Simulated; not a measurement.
YAu: from a trial structure to a relaxed crystal

All numbers below come from DFT PBE, scalar-relativistic, plane waves, PAW. Cutoff 420 eV, Γ-centred k mesh, Gaussian smearing, no spin polarisation in the final step.

The start puts YAu on the zinc blende structure type (F-43m, No. 216), with Y in place of Zn, Au in place of S, at a guessed volume.

```
CELL_PARAMETERS angstrom
0.00000 2.93033 2.93033
2.93033 0.00000 2.93033
2.93033 2.93033 0.00000
ATOMIC_POSITIONS crystal
Y 0.00000 0.00000 0.00000
Au 0.75000 0.75000 0.75000
```

Steps on the 6×6×6 mesh (2 atoms). 7 of 7 steps are shown, and the free energy counts from the last. Trial steps that were taken back and renewals of the plane-wave basis can be among the rows.

```
step  ΔF (meV/atom) V (Å³/atom) P (GPa)
   1          627.6        25.16    29.15
   2          161.5        29.02    11.48
   3           21.6        32.23     3.23
   4            4.3        33.93     0.18
   5            0.4        33.93     0.45
   6            0.0        34.22     0.03
   7            0.0        34.22     0.03
```

A final relaxation ran on a 14×14×14 mesh. The relaxed crystal, F-43m (No. 216):

Space group F-43m (No. 216). a = 6.493 Å, b = 6.493 Å, c = 6.493 Å, α = 90.00°, β = 90.00°, γ = 90.00°
```tsv
atom	site	symmetry	x	y	z
Y	4a	-43m	0.0000	0.0000	0.0000
Au	4c	-43m	0.2500	0.2500	0.2500
```

| Item | Value |
| --- | --- |
| Volume per atom | 34.22 Å³ |
| Density | 6.94 g/cm³ |
| Energy over the elements | -0.28 eV/atom |
| Gap on the 14×14×14 mesh | 0 eV (a metal) |

The zero of energy is the elements' standard structures at the same level; no fitted shifts are applied.

The final run used a 14×14×14 mesh on its 2-atom cell and 0.10 eV smearing. The k mesh leaves about 4 meV/atom of noise in metals. Spin–orbit coupling is left out.

A later test with randomly moved atoms lowered the energy by 609 meV/atom on a coarse mesh, so it isn't stable against such moves and is likely a saddle point held by symmetry.

Timing: 8 of the runs behind this needed 1.4 s to 17 min of wall time each (median 16 s), on one thread of Arm Neoverse V2 or Intel Xeon 6975P-C (Granite Rapids), where recorded. Of these: PBE single point (2 runs), 1.4 to 18 s each; PBE cell relaxation (4 runs), 13 s to 17 min each. Launch command of the longest: `dft run input.yaml --threads 1 --pin off --max-ram 2560MiB --backend cpu --events-out ev --progress --plain --runs-dir out`. This isn't a like-for-like benchmark. Some hosts were shared, so the times are rough. The program was a development build.
